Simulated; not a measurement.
The multiplicity was assumed; other spin states weren't computed.

Cartesian coordinates (Å):
```xyz
19

Fe     0.0004    -0.0013     0.0014
O      2.1456    -0.0484    -0.0058
H      2.7349     0.7321    -0.0045
H      2.7306    -0.8320    -0.0017
O      0.0361     2.1119    -0.0012
H     -0.0204     2.6987     0.7802
H     -0.0225     2.6948    -0.7853
O      0.0014     0.0016     2.1390
H      0.7524     0.2155     2.7280
H     -0.7501    -0.2121     2.7275
O     -2.1450     0.0489     0.0027
H     -2.7271     0.8347     0.0036
H     -2.7371    -0.7294     0.0028
O     -0.0358    -2.1139     0.0011
H      0.0209    -2.7001     0.7829
H      0.0214    -2.6976    -0.7825
O     -0.0022    -0.0003    -2.1369
H      0.7514     0.2062    -2.7253
H     -0.7546    -0.2093    -2.7257
```
Charge +2, spin multiplicity 5.

Question: What is the computed charge on the central atom (Mulliken), highest occupied spin orbital and total energy (unnamed code with PBE-D3(BJ)/def2-TZVP // PBE-D3(BJ)/def2-SVP)?

Answer: 
```yaml
charge on the central atom (Mulliken): 0.87 e
highest_occupied_spin_orbital: -12.19 eV
total_energy: -46839.77 eV
```
